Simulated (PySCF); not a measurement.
Geometries of 2 isomers of C4H8O2, from PBE0-D3(BJ)/def2-SVP geometry optimisation, gas phase in PySCF. One conformer each, no zero-point energy, no frequencies.

Question: Which isomer lies lower at this level?
A.
```xyz
14
angstrom
C      1.892   -0.808    0.741
C      0.492   -0.249    0.694
O      0.361    0.553   -0.454
C     -0.909    1.092   -0.614
C     -1.914    0.087   -1.138
O     -3.104    0.229   -1.081
H      2.091   -1.427   -0.146
H      2.629    0.008    0.762
H      2.031   -1.428    1.639
H     -0.253   -1.072    0.682
H      0.278    0.354    1.600
H     -0.841    1.895   -1.369
H     -1.310    1.553    0.311
H     -1.439   -0.805   -1.632
```
B.
```xyz
14
angstrom
C     -1.966   -0.314    0.615
C     -0.659    0.439    0.439
C      0.381   -0.359   -0.327
C      1.703    0.345   -0.453
O      1.996    1.389    0.068
O      2.560   -0.336   -1.229
H     -2.705    0.290    1.162
H     -2.411   -0.583   -0.357
H     -1.820   -1.249    1.179
H     -0.834    1.393   -0.084
H     -0.239    0.718    1.418
H      0.037   -0.613   -1.344
H      0.576   -1.333    0.157
H      3.382    0.177   -1.243
```

Answer: B. That is butyric acid, `CCCC(=O)O`, 39.8 kcal/mol below the other.

```json
{"SMILES": "CCCC(=O)O", "atoms numbered as above": "[CH3:1][CH2:2][CH2:3][C:4](=[O:5])[OH:6]", "E (Eh)": "-307.15060", "relative (kcal/mol)": "0.0", "relative (kJ/mol)": "0.0", "dipole (D)": "1.47"}
{"SMILES": "CCOCC=O", "atoms numbered as above": "[CH3:1][CH2:2][O:3][CH2:4][CH:5]=[O:6]", "E (Eh)": "-307.08724", "relative (kcal/mol)": "39.8", "relative (kJ/mol)": "166.4", "dipole (D)": "2.11"}
```

As drawn, the lower has an O–H bond and a C(=O)–O unit, which the higher lacks.

Cost: of two timed runs behind this (PBE0-D3(BJ)/def2-SVP geometry optimisation; inputs of 14 atoms), the shorter took 22 s of wall time and the longer 38 s, on one thread of Intel Xeon at 2.6 GHz (where recorded). Some hosts were shared with other jobs.
